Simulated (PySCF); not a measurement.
**triplet H2O2: levels of theory compared**

Wanted: a comparison of 6 runs (U-r2SCAN/STO-3G, UB3LYP/STO-3G, UPBE0/STO-3G, NEVPT2(4,4)/STO-3G, UCISD/STO-3G, ROCCSD(T)/STO-3G) of triplet H2O2. The job is set up through a Python script.

Program for the calculation: PySCF 2.14.0.

8 further runs of the same task are left out: 8 set aside as unsound or not needed.

**1. The system as given**

H2O2 has 4 atoms, charge 0, and is taken as a triplet. As SMILES of the parent species, `OO`. The coordinates come from a PBE0-D4/def2-TZVP relaxation. That shape belongs to the parent species and isn't relaxed for this state.

Bond lengths: O1–O2 1.426 Å, O1–H3 0.965 Å, O2–H4 0.965 Å. Angles: O1–O2–H4 101.1°, O2–O1–H3 101.1°.

**2. The energy at U-r2SCAN/STO-3G (run 1)**

The input, run.py:

```python
from pyscf import gto, dft

molecule = gto.M(
    atom='''
O   -0.486800  -0.581100   0.030600
O    0.048300   0.728400   0.206900
H    0.186400  -1.117000   0.467400
H    0.252100   0.969800  -0.704900
''',
    basis='sto-3g',
    max_memory=1860,
    verbose=3,
    spin=2,
)

mf = dft.UKS(molecule, xc='r2scan')
mf.conv_tol = 1e-10
mf.grids.level = 5
mf.kernel()
if not mf.converged:
    mf = mf.newton().run(mf.mo_coeff, mf.mo_occ)

e_final = mf.e_tot
print('E(%s) = %.9f' % ('R2SCAN', e_final))
```

Started as:

```sh
$ OMP_NUM_THREADS=1 python run.py
```

Log:

```text
WARN: HOMO 0.0156649281292918 >= LUMO -0.278228969275368

WARN: HOMO 0.261286165077216 >= LUMO 0.077503330966829

WARN: HOMO 0.161141804010188 >= LUMO -0.00931656539226322

WARN: HOMO 0.16050377094152 >= LUMO -0.00902533119664334

WARN: HOMO 0.160433303654127 >= LUMO -0.00883273381367333

WARN: HOMO 0.160443252679951 >= LUMO -0.00881427024196324

WARN: HOMO 0.160444543581316 >= LUMO -0.00881264829854733

WARN: HOMO 0.160446258403755 >= LUMO -0.00881169569796009

WARN: HOMO 0.160446212309995 >= LUMO -0.00881142583539185

converged SCF energy = -149.180498181391  <S^2> = 2.0021207  2S+1 = 3.0014134
E(R2SCAN) = -149.180498181
```

Wall time 3.3 s (1 thread of Arm Neoverse V2, shared host); peak memory 0.19 GiB.

**3. A single-point energy at UB3LYP/STO-3G (run 2)**

The input, job.py:

```python
from pyscf import gto, dft

mol = gto.M(
    atom=[
    ('O', (-0.486800, -0.581100, 0.030600)),
    ('O', (0.048300, 0.728400, 0.206900)),
    ('H', (0.186400, -1.117000, 0.467400)),
    ('H', (0.252100, 0.969800, -0.704900)),
],
    spin=2,
    max_memory=1860,
    basis='sto-3g',
    verbose=3,
    charge=0,
)

mf = dft.UKS(mol, xc='b3lyp')
mf.conv_tol = 1e-10
mf.grids.level = 5
mf.kernel()
if not mf.converged:
    mf = mf.newton().run(mf.mo_coeff, mf.mo_occ)

energy = mf.e_tot
print('E = %.10f Eh' % energy)
```

Started as:

```sh
$ OMP_NUM_THREADS=1 python job.py
```

Log:

```text
WARN: HOMO 0.0229423882465128 >= LUMO -0.282716238010406

WARN: HOMO 0.212638118889766 >= LUMO 0.10942074671482

WARN: HOMO 0.111790685782191 >= LUMO 0.023253411096665

WARN: HOMO 0.110850331938898 >= LUMO 0.0232058029015783

WARN: HOMO 0.110672823700833 >= LUMO 0.023147006234162

WARN: HOMO 0.110673908496293 >= LUMO 0.0231430940938973

WARN: HOMO 0.11067454976728 >= LUMO 0.0231425386803721

WARN: HOMO 0.110674804463536 >= LUMO 0.0231446847504483

WARN: HOMO 0.110675488887485 >= LUMO 0.0231455861195143

WARN: HOMO 0.110675559340181 >= LUMO 0.0231456923750964

converged SCF energy = -149.218374533357  <S^2> = 2.0015228  2S+1 = 3.001015
E = -149.2183745334 Eh
```

Run time: 2.4 s. Hardware: 1 thread of Arm Neoverse V2, shared host; peak memory 0.18 GiB.

**4. A single-point energy at UPBE0/STO-3G (run 3)**

The input, job.py:

```python
from pyscf import gto, dft

mol = gto.Mole()
mol.atom = '''
O       -0.486800      -0.581100       0.030600
O        0.048300       0.728400       0.206900
H        0.186400      -1.117000       0.467400
H        0.252100       0.969800      -0.704900
'''
mol.max_memory = 1860
mol.spin = 2
mol.charge = 0
mol.verbose = 4
mol.basis = 'sto-3g'
mol.build()

mf = dft.UKS(mol)
mf.xc = 'pbe0'
mf.grids.level = 5
mf.conv_tol = 1e-10
mf.kernel()
if not mf.converged:
    mf = mf.newton().run(mf.mo_coeff, mf.mo_occ)

e_tot = mf.e_tot
print('E = %.10f Eh' % e_tot)
```

Started as:

```sh
$ OMP_NUM_THREADS=1 python job.py
```

Log:

```text
PySCF version 2.14.0

[... 52 lines left out ...]
[... the frontier-level lines of each cycle are left out ...]
[... 5 lines left out ...]
[... 5 lines left out ...]
[... 5 lines left out ...]
[... 5 lines left out ...]
[... 5 lines left out ...]
[... 5 lines left out ...]

cycle= 7 E= -149.088901808431  delta_E= -4.88e-08  |g|= 2.23e-05  |ddm|= 0.00041


cycle= 8 E= -149.088901809343  delta_E= -9.11e-10  |g|= 3.12e-06  |ddm|= 9.96e-05


cycle= 9 E= -149.088901809373  delta_E= -3e-11  |g|= 4.41e-07  |ddm|= 2.61e-05


Extra cycle  E= -149.088901809373  delta_E= -3.13e-13  |g|= 1.76e-07  |ddm|= 2.37e-06
converged SCF energy = -149.088901809373  <S^2> = 2.0016465  2S+1 = 3.0010974
E = -149.0889018094 Eh
```

Wall time 2.2 s (1 thread of Arm Neoverse V2, shared host); peak memory 0.18 GiB.

Runs 4 to 5 aren't shown in full; the table further down has their settings and results.

**5. A single-point energy at ROCCSD(T)/STO-3G (run 6)**

The input, input.py:

```python
from pyscf import gto, cc

system = gto.M(
    atom='''
O     -0.919919    -1.098120     0.057826
O      0.091274     1.376477     0.390984
H      0.352245    -2.110824     0.883258
H      0.476400     1.832656    -1.332068
''',
    unit='bohr',
    max_memory=1860,
    charge=0,
    spin=2,
    basis='sto-3g',
    verbose=4,
)

mf = system.ROHF()
mf.conv_tol = 1e-10
mf.kernel()
if not mf.converged:
    mf = mf.newton().run(mf.mo_coeff, mf.mo_occ)

mycc = cc.CCSD(mf, frozen=2)
mycc.kernel()
e_t = mycc.ccsd_t()
e_tot = mycc.e_tot + e_t
print('Final energy', e_tot)
```

Started as:

```sh
$ OMP_NUM_THREADS=1 python input.py
```

Log:

```text
PySCF version 2.14.0

[... 54 lines left out ...]
converged SCF energy = -148.515063905551
[... 1 line left out ...]
WARN: RCCSD method does not support ROHF method. ROHF object is converted to UHF object and UCCSD method is called.
[... 12 lines left out ...]
Init t2, MP2 energy = -0.0691870071382141
[... 15 lines left out ...]
UCCSD converged
[... 2 lines left out ...]
Final energy -148.6191615480064
```

Wall time 0.7 s (1 thread of Arm Neoverse V2, shared host); peak memory 0.12 GiB.

**6. The series**

```tsv
run	level	integration grid	active selection	energy (Eh)	dipole moment (D) of the reference	⟨S²⟩	wall time
1	U-r2SCAN/STO-3G	5	–	-149.180498	1.13	2.002	3.3 s
2	UB3LYP/STO-3G	5	–	-149.218375	1.11	2.002	2.4 s
3	UPBE0/STO-3G	5	–	-149.088902	1.14	2.002	2.2 s
4	NEVPT2(4,4)/STO-3G	–	mp2 natural orbitals	-148.585256	1.17	–	0.97 s
5	UCISD/STO-3G	–	–	-148.614690	1.17	2.006	0.6 s
6	ROCCSD(T)/STO-3G	–	–	-148.619162	1.17	2.000	0.7 s
```

**7. What came out**

```
                                          quantity          value
                               run 6: total energy  -148.61916 Eh
       run 6: dipole moment (Hartree–Fock density)         1.17 D
run 6: correlation energy (2 core orbitals frozen)     -104.1 mEh
                             run 6: (T) correction      -0.60 mEh
          run 6: ⟨S²⟩ of the reference determinant          2.000
                              run 6: T1 diagnostic          0.013
```

**Reading.** Over runs 1, 2, 3 the dipole moment (its size) runs from 1.11 D (UB3LYP/STO-3G) to 1.14 D (UPBE0/STO-3G). Totals of different functionals can't be ranked against each other. In runs 1, 2, 3, 4, 5, 6 the basis is minimal, so the values are rough. All runs together took 10 s, the longest 3.3 s.
